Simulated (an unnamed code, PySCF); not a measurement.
System: C6H14, net charge 0, singlet state. SMILES: CCC(C)CC
Coordinates optimised at B3LYP-D3(BJ)/def2-TZVP (unnamed code):
```xyz
20

C      2.5388     0.0853    -0.5139
C      1.1010     0.4969    -0.8210
C      0.0332    -0.1998     0.0331
C      0.1805     0.1423     1.5166
C     -1.3673     0.1411    -0.4938
C     -2.5061    -0.6419     0.1547
H      2.8412     0.3744     0.4936
H      3.2360     0.5543    -1.2106
H      2.6624    -0.9974    -0.5997
H      0.9961     1.5813    -0.7011
H      0.8905     0.2870    -1.8741
H      0.1742    -1.2830    -0.0808
H      1.1646    -0.1313     1.8975
H     -0.5578    -0.3796     2.1258
H      0.0468     1.2165     1.6763
H     -1.3829    -0.0407    -1.5728
H     -1.5406     1.2156    -0.3649
H     -2.3419    -1.7188     0.0635
H     -2.6093    -0.4113     1.2159
H     -3.4600    -0.4109    -0.3231
```
Charge 0, spin multiplicity 1.


Wanted: enthalpy of formation at 298 K (from the atomisation energy, B3LYP-D3(BJ)/def2-TZVP harmonic zero-point and thermal terms from PySCF, and the atoms' enthalpies of formation in the G2/97 table; no spin-orbit terms, and no core term in the frozen-core levels), in kcal/mol. Correlated levels leave the core frozen unless marked. UHF or UKS for open shells. No spin-orbit coupling. Non-relativistic. The coupled-cluster limit lacks core correlation, which all-electron functionals hold. CBS(X,Y): correlation extrapolated as X^-3; Hartree-Fock from the larger set. The bracket is a focal-point correction in the basis named.

Measured: -41.1 kcal/mol (CRC Handbook, as tabulated in the package chemicals); it holds spin-orbit and relativistic effects, and any other conformers, which these rows lack, and core correlation, which the frozen-core levels lack. This is an older compilation, not checked against later work.

```csv
level,program,enthalpy of formation at 298 K (kcal/mol),error against measurement
HF/aug-cc-pVDZ,unnamed code,425.3,466.4
BLYP-D3(BJ)/def2-TZVPD,unnamed code + dftd3,-24.2,16.9
B3LYP-D4/def2-TZVPD,unnamed code + dftd4,-38.1,3.0
PBE0/def2-TZVP,unnamed code,-40.8,0.3
SCS-MP2/aug-cc-pVTZ,unnamed code,-18.7,22.4
CCSD/cc-pVTZ,unnamed code,19.0,60.1
"RI-MP2/CBS(aug-cc-pVTZ,aug-cc-pVQZ)+[CCSD(T)-MP2]/aug-cc-pVTZ",unnamed code,-38.9,2.2
```

Nearest to the measured value here: PBE0/def2-TZVP; farthest: HF/aug-cc-pVDZ.
